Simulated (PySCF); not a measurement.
# C2H6Si: core binding energies at several levels of theory, part 2 of 2

PySCF 2.14.0. Atoms count from 0.

## 8. X-ray photoelectron lines: SCAN, X2C

Job settings and geometry (Å):

```
{"job": {"kind": "xps", "basis": "pcX-1"}, "charge": 0, "multiplicity": 1}
C     -0.592985     0.716139     0.205077
C     -0.520152    -0.725706    -0.321767
Si     1.129542     0.013270     0.126187
H     -1.065422     0.862103     1.182485
H     -0.879899     1.488357    -0.517204
H     -0.766480    -0.879479    -1.378027
H     -0.938597    -1.506490     0.322810
H      1.795801    -0.414921     1.381518
H      2.043174     0.458999    -0.955138
```

Level: delta-SCF UKS SCAN, pcX-1 on the ionised atom, pcseg-1 elsewhere, spin-free X2C.

Log:

```text
ground state, core basis on atom 0 (C), 86 functions
  cycle   1  E = -369.70836478  |g| = 4.67e-01
  cycle   2  E = -369.56222180  |g| = 8.16e-01
  cycle   3  E = -369.76885264  |g| = 5.32e-02
  cycle   4  E = -369.76996809  |g| = 1.74e-02
  cycle   5  E = -369.77005016  |g| = 9.46e-03
  cycle   6  E = -369.77007290  |g| = 1.91e-03
  cycle   7  E = -369.77007467  |g| = 7.76e-04
  cycle   8  E = -369.77007536  |g| = 4.01e-05
  E(ground) = -369.80418815 Eh
hole in C 1s of atom 0
  cycle   1  E = -358.53246494  |g| = 1.51e+00
  cycle   2  E = -357.81354882  |g| = 1.84e+00
  cycle   3  E = -359.06416779  |g| = 3.32e-01
  cycle   4  E = -359.10816539  |g| = 6.28e-02
  cycle   5  E = -359.10967645  |g| = 2.26e-02
  cycle   6  E = -359.10994108  |g| = 7.59e-03
  cycle   7  E = -359.10998068  |g| = 1.73e-03
  cycle   8  E = -359.10998571  |g| = 6.09e-04
  cycle   9  E = -359.10998582  |g| = 1.50e-04
  E(ion) = -359.14347163 Eh   <S^2> = 0.7708   hole on atom = 1.000   binding energy = 290.093 eV
ground state, core basis on atom 2 (Si), 98 functions
  cycle   1  E = -369.86771199  |g| = 1.83e-01
  cycle   2  E = -369.86723297  |g| = 5.88e-02
  cycle   3  E = -369.86661263  |g| = 7.10e-02
  cycle   4  E = -369.86812205  |g| = 8.88e-03
  cycle   5  E = -369.86813277  |g| = 2.90e-03
  cycle   6  E = -369.86813592  |g| = 1.86e-04
  E(ground) = -369.86017997 Eh
hole in Si 1s of atom 2
  cycle   1  E = -300.95057623  |g| = 4.35e+00
  cycle   2  E = -301.16232682  |g| = 2.06e+00
  cycle   3  E = -301.64013718  |g| = 7.53e-01
  cycle   4  E = -301.91611069  |g| = 3.73e-01
  cycle   5  E = -302.00067625  |g| = 1.12e-01
  cycle   6  E = -302.00777464  |g| = 2.61e-02
  cycle   7  E = -302.00812719  |g| = 3.09e-03
  cycle   8  E = -302.00813353  |g| = 9.63e-04
  cycle   9  E = -302.00813441  |g| = 4.71e-04
  E(ion) = -302.00856015 Eh   <S^2> = 0.7528   hole on atom = 1.000   binding energy = 1846.337 eV
hole in Si 2p of atom 2
  cycle   1  E = -365.60487277  |g| = 1.23e+00
  cycle   2  E = -365.51196133  |g| = 1.05e+00
  cycle   3  E = -365.86834999  |g| = 2.87e-01
  cycle   4  E = -365.91324031  |g| = 1.40e-01
  cycle   5  E = -365.92428964  |g| = 3.73e-02
  cycle   6  E = -365.92509599  |g| = 2.94e-03
  cycle   7  E = -365.92510097  |g| = 7.62e-04
  cycle   8  E = -365.92510074  |g| = 2.51e-04
  E(ion) = -365.92903214 Eh   <S^2> = 0.7516   hole on atom = 1.002   binding energy = 106.972 eV
  2p3/2 = 106.730 eV   2p1/2 = 107.352 eV
```

It took 12 s on 1 thread of Arm Neoverse N1, shared host; peak memory 0.42 GiB.

Binding energies by hole, beside the orbital energy of the ground state; the difference holds orbital relaxation and, for a density functional, its self-interaction error:

```
       hole  stands for                                       environment  ΔSCF (eV; 2p as the shell's mean)  −ε (eV)   ⟨S²⟩
  C1s on C0      C0, C1                        three-membered-ring carbon                             290.09    273.4  0.771
Si1s on Si2         Si2  silicon bonded to 2 C, 2 H, in a 3-membered ring                            1846.34   1793.2  0.753
Si2p on Si2         Si2  silicon bonded to 2 C, 2 H, in a 3-membered ring                             106.94     96.1  0.752
```

Each hole run stands for the others of its class of like atoms.

With the spin-orbit splitting: Si2 2p3/2 106.73, 2p1/2 107.35 eV. The table gives each 2p level as the mean over the whole 2p shell (two parts 2p3/2, one part 2p1/2), which differs a little from the single hole in the log.

## 9. Core holes by ΔSCF: SCAN, X2C

Same as in step 8 but for these lines:

```diff
@@ -1,2 +1,2 @@
-{"job": {"kind": "xps", "basis": "pcX-1"}, "charge": 0, "multiplicity": 1}
+{"job": {"kind": "xps", "basis": "def2-TZVP"}, "charge": 0, "multiplicity": 1}
 C     -0.592985     0.716139     0.205077
```

Method: delta-SCF UKS SCAN, def2-TZVP on the ionised atom, pcseg-1 elsewhere, spin-free X2C.

Log:

```text
ground state, core basis on atom 0 (C), 93 functions
  cycle   1  E = -369.72461505  |g| = 4.83e-01
  cycle   2  E = -369.55953559  |g| = 8.58e-01
  cycle   3  E = -369.78952831  |g| = 5.62e-02
  cycle   4  E = -369.79080700  |g| = 1.74e-02
  cycle   5  E = -369.79089719  |g| = 8.78e-03
  cycle   6  E = -369.79091959  |g| = 1.80e-03
  cycle   7  E = -369.79092164  |g| = 8.35e-04
  cycle   8  E = -369.79091851  |g| = 2.64e-05
  E(ground) = -369.82538262 Eh
hole in C 1s of atom 0
  cycle   1  E = -358.55146800  |g| = 1.47e+00
  cycle   2  E = -357.86128556  |g| = 1.70e+00
  cycle   3  E = -359.04668310  |g| = 3.85e-01
  cycle   4  E = -359.11330445  |g| = 5.86e-02
  cycle   5  E = -359.11488498  |g| = 1.97e-02
  cycle   6  E = -359.11508089  |g| = 7.98e-03
  cycle   7  E = -359.11512458  |g| = 2.08e-03
  cycle   8  E = -359.11513061  |g| = 7.53e-04
  cycle   9  E = -359.11513262  |g| = 3.71e-04
  E(ion) = -359.14855111 Eh   <S^2> = 0.7700   hole on atom = 1.000   binding energy = 290.531 eV
ground state, core basis on atom 2 (Si), 95 functions
  cycle   1  E = -369.81648199  |g| = 4.21e-02
  cycle   2  E = -369.81641658  |g| = 3.51e-02
  cycle   3  E = -369.81663882  |g| = 1.29e-02
  cycle   4  E = -369.81668381  |g| = 2.04e-03
  cycle   5  E = -369.81668413  |g| = 7.14e-04
  cycle   6  E = -369.81668332  |g| = 2.39e-04
  E(ground) = -369.80977541 Eh
hole in Si 1s of atom 2
  cycle   1  E = -300.88025583  |g| = 2.95e+00
  cycle   2  E = -301.02991875  |g| = 1.65e+00
  cycle   3  E = -301.51485540  |g| = 6.50e-01
  cycle   4  E = -301.77523308  |g| = 2.57e-01
  cycle   5  E = -301.81233738  |g| = 9.79e-02
  cycle   6  E = -301.81812389  |g| = 1.08e-02
  cycle   7  E = -301.81818539  |g| = 2.53e-03
  cycle   8  E = -301.81818966  |g| = 6.74e-04
  cycle   9  E = -301.81819090  |g| = 5.28e-04
  cycle  10  E = -301.81818978  |g| = 2.76e-04
  E(ion) = -301.81922023 Eh   <S^2> = 0.7528   hole on atom = 1.000   binding energy = 1850.117 eV
hole in Si 2p of atom 2
  cycle   1  E = -365.55322813  |g| = 1.18e+00
  cycle   2  E = -365.43517609  |g| = 1.00e+00
  cycle   3  E = -365.79701219  |g| = 3.26e-01
  cycle   4  E = -365.86052651  |g| = 1.36e-01
  cycle   5  E = -365.87096135  |g| = 3.74e-02
  cycle   6  E = -365.87178139  |g| = 3.72e-03
  cycle   7  E = -365.87179068  |g| = 8.14e-04
  cycle   8  E = -365.87178963  |g| = 3.40e-04
  E(ion) = -365.87797549 Eh   <S^2> = 0.7540   hole on atom = 1.003   binding energy = 106.990 eV
  2p3/2 = 106.814 eV   2p1/2 = 107.426 eV
```

Wall time 14 s (1 thread of Arm Neoverse N1, shared host); peak memory 0.42 GiB.

The holes in one table. −ε is the ground-state orbital energy:

```
       hole  stands for                                       environment  ΔSCF (eV; 2p as the shell's mean)  −ε (eV)   ⟨S²⟩
  C1s on C0      C0, C1                        three-membered-ring carbon                             290.53    273.5  0.770
Si1s on Si2         Si2  silicon bonded to 2 C, 2 H, in a 3-membered ring                            1850.12   1794.1  0.753
Si2p on Si2         Si2  silicon bonded to 2 C, 2 H, in a 3-membered ring                             107.02     96.1  0.754
```

Each hole run stands for the others of its class of like atoms.

With the spin-orbit splitting: Si2 2p3/2 106.81, 2p1/2 107.43 eV. The table gives each 2p level as the mean over the whole 2p shell (two parts 2p3/2, one part 2p1/2), which differs a little from the single hole in the log.

## 10. X-ray photoelectron lines: SCAN, non-relativistic

Same as in step 9 but for these lines:

```diff
@@ -1,2 +1,2 @@
-{"job": {"kind": "xps", "basis": "def2-TZVP"}, "charge": 0, "multiplicity": 1}
+{"job": {"kind": "xps", "x2c": false}, "charge": 0, "multiplicity": 1}
 C     -0.592985     0.716139     0.205077
```

Level: delta-SCF UKS SCAN, pcX-2 on the ionised atom, pcseg-1 elsewhere, non-relativistic.

Log:

```text
ground state, core basis on atom 0 (C), 107 functions
  cycle   1  E = -369.14593866  |g| = 4.86e-01
  cycle   2  E = -368.98251194  |g| = 8.58e-01
  cycle   3  E = -369.21061492  |g| = 5.81e-02
  cycle   4  E = -369.21190017  |g| = 1.79e-02
  cycle   5  E = -369.21199063  |g| = 9.75e-03
  cycle   6  E = -369.21201494  |g| = 2.30e-03
  cycle   7  E = -369.21201612  |g| = 9.55e-04
  cycle   8  E = -369.21201483  |g| = 4.04e-05
  E(ground) = -369.24621649 Eh
hole in C 1s of atom 0
  cycle   1  E = -357.97524253  |g| = 1.51e+00
  cycle   2  E = -357.23384348  |g| = 1.87e+00
  cycle   3  E = -358.51281661  |g| = 3.21e-01
  cycle   4  E = -358.55361462  |g| = 7.14e-02
  cycle   5  E = -358.55529564  |g| = 2.47e-02
  cycle   6  E = -358.55555465  |g| = 1.30e-02
  cycle   7  E = -358.55566018  |g| = 2.09e-03
  cycle   8  E = -358.55566400  |g| = 9.26e-04
  cycle   9  E = -358.55566560  |g| = 1.73e-04
  E(ion) = -358.58916569 Eh   <S^2> = 0.7717   hole on atom = 1.000   binding energy = 289.993 eV
ground state, core basis on atom 2 (Si), 118 functions
  cycle   1  E = -369.24862574  |g| = 2.63e-02
  cycle   2  E = -369.24856629  |g| = 2.24e-02
  cycle   3  E = -369.24867781  |g| = 1.08e-02
  cycle   4  E = -369.24870993  |g| = 2.91e-03
  cycle   5  E = -369.24871044  |g| = 6.06e-04
  cycle   6  E = -369.24870970  |g| = 1.29e-04
  E(ground) = -369.24234711 Eh
hole in Si 1s of atom 2
  cycle   1  E = -300.49964735  |g| = 4.32e+00
  cycle   2  E = -300.66499063  |g| = 2.09e+00
  cycle   3  E = -301.15655155  |g| = 7.84e-01
  cycle   4  E = -301.45568328  |g| = 3.87e-01
  cycle   5  E = -301.54407346  |g| = 1.24e-01
  cycle   6  E = -301.55228402  |g| = 2.90e-02
  cycle   7  E = -301.55269005  |g| = 4.19e-03
  cycle   8  E = -301.55270011  |g| = 1.17e-03
  cycle   9  E = -301.55270214  |g| = 5.78e-04
  cycle  10  E = -301.55270316  |g| = 3.98e-04
  E(ion) = -301.55318329 Eh   <S^2> = 0.7531   hole on atom = 1.000   binding energy = 1841.916 eV
hole in Si 2p of atom 2
  cycle   1  E = -364.98890023  |g| = 1.23e+00
  cycle   2  E = -364.86483190  |g| = 1.09e+00
  cycle   3  E = -365.24872937  |g| = 3.08e-01
  cycle   4  E = -365.29938510  |g| = 1.49e-01
  cycle   5  E = -365.31187380  |g| = 4.17e-02
  cycle   6  E = -365.31284931  |g| = 3.83e-03
  cycle   7  E = -365.31285689  |g| = 1.04e-03
  cycle   8  E = -365.31285666  |g| = 4.05e-04
  E(ion) = -365.31851589 Eh   <S^2> = 0.7543   hole on atom = 1.002   binding energy = 106.773 eV
  2p3/2 = 106.592 eV   2p1/2 = 107.209 eV
```

Run time: 15 s. Hardware: 1 thread of Arm Neoverse N1, shared host; peak memory 0.42 GiB.

Binding energies by hole, beside the orbital energy of the ground state; the difference holds orbital relaxation and, for a density functional, its self-interaction error:

```
       hole  stands for                                       environment  ΔSCF (eV; 2p as the shell's mean)  −ε (eV)   ⟨S²⟩
  C1s on C0      C0, C1                        three-membered-ring carbon                             289.99    273.4  0.772
Si1s on Si2         Si2  silicon bonded to 2 C, 2 H, in a 3-membered ring                            1841.92   1789.0  0.753
Si2p on Si2         Si2  silicon bonded to 2 C, 2 H, in a 3-membered ring                             106.80     96.0  0.754
```

Each hole run stands for the others of its class of like atoms.

With the spin-orbit splitting: Si2 2p3/2 106.59, 2p1/2 107.21 eV. The table gives each 2p level as the mean over the whole 2p shell (two parts 2p3/2, one part 2p1/2), which differs a little from the single hole in the log.

## 11. Summary of results

The summary covers parts 1 to 2.

| quantity | value |
| --- | --- |
| point group | C2v |
| rotational constants (main isotopes) | 18.65, 9.16, 7.30 GHz |
| C1s binding energies, SCAN/pcX-2 | C0 290.10 eV |
| Si1s binding energies, SCAN/pcX-2 | Si2 1846.26 eV |
| Si2p binding energies, SCAN/pcX-2 | Si2 106.75 eV |
| C1s binding energies, B3LYP/pcX-2 | C0 290.16 eV |
| Si1s binding energies, B3LYP/pcX-2 | Si2 1844.93 eV |
| Si2p binding energies, B3LYP/pcX-2 | Si2 106.77 eV |
| C1s binding energies, PBE0/pcX-2 | C0 289.67 eV |
| Si1s binding energies, PBE0/pcX-2 | Si2 1844.08 eV |
| Si2p binding energies, PBE0/pcX-2 | Si2 106.43 eV |
| C1s binding energies, PBE/pcX-2 | C0 289.36 eV |
| Si1s binding energies, PBE/pcX-2 | Si2 1842.97 eV |
| Si2p binding energies, PBE/pcX-2 | Si2 106.13 eV |
| C1s binding energies, HF/pcX-2 | C0 289.73 eV |
| Si1s binding energies, HF/pcX-2 | Si2 1847.06 eV |
| Si2p binding energies, HF/pcX-2 | Si2 106.15 eV |
| C1s binding energies, SCAN/pcX-1 | C0 290.09 eV |
| Si1s binding energies, SCAN/pcX-1 | Si2 1846.34 eV |
| Si2p binding energies, SCAN/pcX-1 | Si2 106.94 eV |
| C1s binding energies, SCAN/def2-TZVP | C0 290.53 eV |
| Si1s binding energies, SCAN/def2-TZVP | Si2 1850.12 eV |
| Si2p binding energies, SCAN/def2-TZVP | Si2 107.02 eV |
| C1s binding energies, SCAN/pcX-2, non-relativistic | C0 289.99 eV |
| Si1s binding energies, SCAN/pcX-2, non-relativistic | Si2 1841.92 eV |
| Si2p binding energies, SCAN/pcX-2, non-relativistic | Si2 106.80 eV |

What this shows: Single values in the summary come from the first run of each kind that ended normally (SCAN/pcX-2), which need not be the best level. The optimisation took 4 steps and gained 0.069 eV; among the close pairs (by a distance rule), Si2–H8 changed most, from 1.444 to 1.484 Å. No frequency check was run at this level, so the end point may be a saddle.
